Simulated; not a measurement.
A nudged elastic band was laid between two geometries of H4OSi (6 atoms, charge 0, multiplicity 1).

Theory: UKS r2SCAN-D4/def2-SVP.

- movable images: 7
- climbing image: yes
- spring: 5.0 eV/Å²
- optimiser: quadratic models (default)
- start path: through a guess of the saddle point
- force threshold: 0.05 eV/Å
- iteration limit: 60
- end points: relaxed

First end point:

```xyz
6
Properties=species:S:1:pos:R:3
Si -0.351 0.036 0.179
H -0.750 1.059 -0.839
O 1.194 -0.515 -0.124
H 1.645 -0.136 -0.884
H -1.319 -1.097 0.132
H -0.419 0.652 1.536
```

Last end point:

```xyz
6
Properties=species:S:1:pos:R:3
Si -0.085 -0.544 0.732
H -0.098 1.242 -1.485
O 1.280 -1.252 0.739
H 0.577 0.893 -1.482
H -1.297 -1.062 0.032
H -0.378 0.723 1.464
```

Question: Which bonds break or form, and what moves?

Answer: Bonds broken: Si1–H2, O3–H4. Bonds formed: H2–H4. H4OSi becomes H2 + H2OSi.

Question: Give the energies along the band, and the barrier.

Answer: It converged. The highest image is number 4 of 0 to 8, 279.1 kJ/mol above the first end and 70.8 kJ/mol above the last; the last end lies 208.4 kJ/mol above the first. Neighbouring images differ by up to 1.3 eV, so the band resolves the path poorly. A vibrational analysis at the climbing image gives one clearly imaginary mode, 1319i cm⁻¹: a first-order saddle point. The orbitals stay closed-shell, which can raise the energy where a bond breaks towards radicals; this wasn't checked here.

```csv
image,path coordinate (Å),energy (kJ/mol),Si1–H2 (Å),O3–H4 (Å),H2–H4 (Å)
0,0.00,0.0,1.50,0.96,2.68
1,0.36,13.8,1.49,0.97,2.18
2,0.73,63.5,1.52,0.98,1.70
3,1.09,185.1,1.63,1.15,1.28
4,1.45,279.1,1.78,1.54,0.95
5,1.82,242.6,2.05,1.95,0.79
6,2.18,217.3,2.33,2.36,0.77
7,2.55,209.7,2.59,2.76,0.76
8,2.91,208.4,2.85,3.17,0.76
```

Question: What is the geometry of the highest image?

Answer: 
```xyz
6
Properties=species:S:1:pos:R:3
Si -0.127 -0.243 0.384
H -0.114 0.867 -1.009
O 1.343 -0.690 0.001
H 0.685 0.370 -0.900
H -1.347 -1.035 0.053
H -0.441 0.731 1.470
```

The band took 8 iterations and about 3 core-minutes.

The run took 95 s on 2 threads of Arm Neoverse V1 (shared host), peak memory 0.14 GiB.
